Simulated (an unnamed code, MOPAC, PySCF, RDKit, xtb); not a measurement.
Complex: CH4 (SMILES C) (first 5 atoms) with C2H4 (SMILES C=C); geometry from B3LYP-D3(BJ)/def2-TZVP, rigid monomers moved along the line of their centres of mass till H2···C6 is 3.42 Å.
(charge 0, multiplicity 1):
```
atom    x (Å)    y (Å)    z (Å)
----  -------  -------  -------
C      0.0112  -0.0139  -0.4492
H      0.5747   0.1408   0.4694
H      0.5880   0.3476  -1.2996
H     -0.1927  -1.0766  -0.5752
H     -0.9306   0.5309  -0.3922
C     -0.5234   0.0218   3.7051
C      0.5023   0.0071   4.5432
H     -0.9138  -0.8877   3.2652
H     -1.0141   0.9447   3.4208
H      0.8932   0.9175   4.9814
H      0.9937  -0.9160   4.8260
```

```csv
level,interaction energy (kJ/mol),"minus MP2/CBS(aug-cc-pVDZ, aug-cc-pVTZ) + ΔCCSD(T)/aug-cc-pVDZ",cost
MMFF94,-1.2,0.7,-
UFF,-2.2,-0.3,-
GFN-FF,-1.6,0.3,-
AM1,0.3,2.2,-
PM3,-0.5,1.4,-
PM6,-0.4,1.5,-
PM7,-2.2,-0.3,-
GFN2-xTB,-1.9,-0.1,-
HF/STO-3G (no counterpoise),0.0,1.9,-
HF/6-31G*,0.3,2.2,-
HF/6-31G* (no counterpoise),-0.6,1.2,-
HF/aug-cc-pVDZ,0.3,2.2,-
HF/aug-cc-pVTZ,0.3,2.2,-
PBE-D3(BJ)/def2-TZVPPD,-2.6,-0.8,×1
PBE-D4/def2-TZVPPD,-2.6,-0.7,×1
BP86/6-31G* (no counterpoise),0.2,2.1,-
r2SCAN/def2-TZVPPD,-1.0,0.9,×2
r2SCAN-D3(BJ)/def2-TZVPPD,-1.9,-0.1,×2
r2SCAN-D4/def2-TZVPPD,-1.8,0.1,×2
B3LYP/3-21G (no counterpoise),-1.1,0.8,-
B3LYP/6-31G*,0.4,2.2,-
B3LYP/6-31G* (no counterpoise),-0.7,1.1,-
B3LYP/6-311+G** (no counterpoise),0.4,2.3,-
B3LYP/def2-TZVPPD,0.4,2.3,×2
B3LYP-D3(BJ)/def2-TZVPPD,-1.8,0.1,×2
B3LYP-D4/def2-TZVPPD,-1.6,0.2,×2
PBE0/def2-TZVPPD,-0.8,1.1,×2
PBE0-D3(BJ)/def2-TZVPPD,-2.4,-0.5,×2
PBE0-D4/def2-TZVPPD,-2.3,-0.4,×2
M06-2X/6-31G* (no counterpoise),-2.2,-0.3,-
wB97X-V/def2-TZVPPD,-1.8,0.0,×3
MP2/6-31G*,-0.6,1.3,-
MP2/6-31G* (no counterpoise),-1.8,0.1,-
MP2/aug-cc-pVDZ,-1.7,0.1,-
MP2/aug-cc-pVTZ,-1.9,0.0,×1
SCS-MP2/aug-cc-pVDZ,-1.2,0.6,-
SCS-MP2/aug-cc-pVTZ,-1.4,0.5,-
CCSD/aug-cc-pVDZ,-1.4,0.5,-
CCSD(T)/aug-cc-pVDZ,-1.7,0.2,×10
"MP2/CBS(aug-cc-pVDZ, aug-cc-pVTZ) + ΔCCSD(T)/aug-cc-pVDZ",-1.9,0.0,×10
```

 The comparison column counts from a level with limits of its own.

The rows run from -2.6 (PBE-D3(BJ)/def2-TZVPPD) to 0.4 kJ/mol (B3LYP/def2-TZVPPD). In aug-cc-pVDZ the value moves HF 0.3, MP2 -1.7, CCSD -1.4, CCSD(T) -1.7, a shift of -2.0 from HF to CCSD(T). From aug-cc-pVDZ to aug-cc-pVTZ MP2 changes by -0.1. The dispersion term adds -1.0 in r2SCAN-D3(BJ), -0.8 in r2SCAN-D4, -2.2 in B3LYP-D3(BJ). The 4 functionals in def2-TZVPPD without D3 or D4 span 2.3, from wB97X-V to B3LYP.

Counterpoise-corrected where a basis set is named; no monomer relaxation. Rows marked so take none. RDKit's UFF carries no charges.

Correlated levels freeze the cores. CBS(a, b) extrapolates the correlation energy as X⁻³ and adds the Hartree–Fock energy of set b. Rows in 3-21G, 6-311+G**, 6-31G*, STO-3G carry no dispersion term and start afresh at each structure (6-31G* with six Cartesian d functions). MP2/6-31G* freezes PySCF's default core. The state reached by AM1, PM3, PM6, PM7 isn't checked; PM7 holds dispersion and hydrogen-bond terms.

Run with the unnamed code (Gaussian orbitals); MOPAC for AM1, PM3, PM6, PM7 (differences of heats of formation); PySCF for 3-21G rows, 6-311+G** rows, 6-31G* rows, STO-3G rows, the dispersion terms; RDKit for the force fields; xtb for the GFN methods.

Costs are rough ratios of core time to PBE/def2-TZVPPD (about 2.8 s over the structures, on one shared machine); a dash marks a level with no comparable run of its own.

The unnamed code is a quantum-chemistry and plane-wave program.
